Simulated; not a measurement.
# SiH− (triplet): inputs that go wrong at distance Si1–H2 = 2.536 Å

3 inputs are run for SiH− (triplet) as typed; the log has to tell whether the result can be used and what must change.

Method: the settings change from run to run; program: unnamed code, Gaussian basis.

13 further runs of the same task are left out: 1 for a known fault of the program, 8 that didn't finish, 4 set aside as unsound or not needed. Runs told in other sessions of the task aren't counted.

## 1. What is computed

The geometry derives from a PBE0/def2-TZVPD stationary point (not a proven minimum). One bond is set to the value named and the two fragments are kept rigid.

2 atoms, charge -1, spin multiplicity 3.

Atoms are counted from 1 here; the program's logs count them from 0.

No contacts short enough for the rule that draws bonds.

As a file:

```
Si    0.0000    0.0000    0.0000
H     0.0000    0.0000    2.5360
```

## 2. Input 1

Contents of in.yaml:

```yaml
crystal:
  periodic: [false, false, false]
  atoms:
    - {symbol: Si, position_ang: [0.000000, 0.000000, 0.000000]}
    - {symbol: H, position_ang: [0.000000, 0.000000, 2.536000]}
basis:
  gaussian: {orbitals: aug-cc-pVDZ}
total_charge: -1
magnetization: {spin_polarized: false, initial_magnetization: 3}
correlation: {method: fic_nevpt4_sd, electrons: outside_noble_gas, active_space: {window: {electrons: 4, orbitals: 7}}}
```

On the command line:

```console
dft run in.yaml --threads 1 --pin off --events-out ev --progress --plain --max-ram 2393MiB
```

What it wrote:

```text
Error: a molecule whose nuclei and cores have a total charge of 15 cannot have a net charge of -1 together with 3 unpaired electrons
```

Run time: 0.03 s. Hardware: 1 thread of Arm Neoverse V1, shared host.

Diagnosis: The run was refused. The number of unpaired electrons doesn't fit the electron count. Cure: make charge and initial_magnetization agree.

## 3. Input 2

Contents of in.yaml:

```yaml
crystal:
  periodic: [false, false, false]
  atoms:
    - {symbol: Si, position_ang: [0.000000, 0.000000, 0.000000]}
    - {symbol: H, position_ang: [0.000000, 0.000000, 2.536000]}
basis:
  gaussian: {orbitals: aug-cc-pVDZ}
total_charge: -1
magnetization: {spin_polarized: false, initial_magnetization: 2}
correlation: {method: sc_nevpt2, electrons: outside_noble_gas, active_space: {window: {electrons: 2, orbitals: 5}, states: [{multiplicity: 3, weights: [1, 1, 1, 1]}]}}
nroots: 3
output: {forces: true}
```

Launched as before.

What it wrote:

```text
Error: YAML parse error: error: line 11 column 1: unknown field `nroots`, expected one of crystal, accuracy, basis, kpoints, hamiltonian, magnetization, projection, total_charge, correlation, batch, efield, external_charges, scf, relax, neb, saddle, md, ramp, phonons, dielectric, real_time, elastic, magnetic_configurations, gw, evaluate, workflow, output, checkpoint, execution
  --> <input>:11:1
   |
 9 | magnetization: {spin_polarized: false, initial_magnetization: 2}
10 | correlation: {method: sc_nevpt2, electrons: outside_noble_gas, ac…
11 | nroots: 3
   | ^ unknown field `nroots`, expected one of crystal, accuracy, basis, kpoints, hamiltonian, magnetization, projection, total_charge, correlation, batch, efield, external_charges, scf, relax, neb, saddle, md, ramp, phonons, dielectric, real_time, elastic, magnetic_configurations, gw, evaluate, workflow, output, checkpoint, execution
12 | output: {forces: true}
   |
```

It took 0.03 s on 1 thread of Arm Neoverse V1, shared host.

Diagnosis: The run was refused. The input holds a key that the program doesn't read here. Fix: remove it or spell it as the reference does.

## 4. Input 3

Contents of in.yaml:

```yaml
crystal:
  periodic: [false, false, false]
  atoms:
    - {symbol: Si, position_ang: [0.000000, 0.000000, 0.000000]}
    - {symbol: H, position_ang: [0.000000, 0.000000, 2.536000]}
basis:
  gaussian: {orbitals: def2-SVPD}
total_charge: -1
magnetization: {spin_polarized: false, initial_magnetization: 3}
hamiltonian: {pseudopotentials: {relativity: none}}
correlation: {method: sc_nevpt2, electrons: valence, active_space: {window: {electrons: 6, orbitals: 4}}}
```

The command is unchanged.

What it wrote:

```text
Error: a molecule whose nuclei and cores have a total charge of 15 cannot have a net charge of -1 together with 3 unpaired electrons
```

Wall time 0.03 s (1 thread of Arm Neoverse V1, shared host).

Diagnosis: The run was refused. The number of unpaired electrons doesn't fit the electron count. Fix: make charge and initial_magnetization agree.

## 5. Summary

```csv
input,level,ended,cause,time
1,"NEVPT4(SD)(4,7)/aug-cc-pVDZ",refused,the number of unpaired electrons doesn't fit the electron count,0.03 s
2,"NEVPT2(2,5)/aug-cc-pVDZ",refused,the input holds a key that the program doesn't read here,0.03 s
3,"NEVPT2(6,4)/def2-SVPD",refused,the number of unpaired electrons doesn't fit the electron count,0.03 s
```

3 refused.
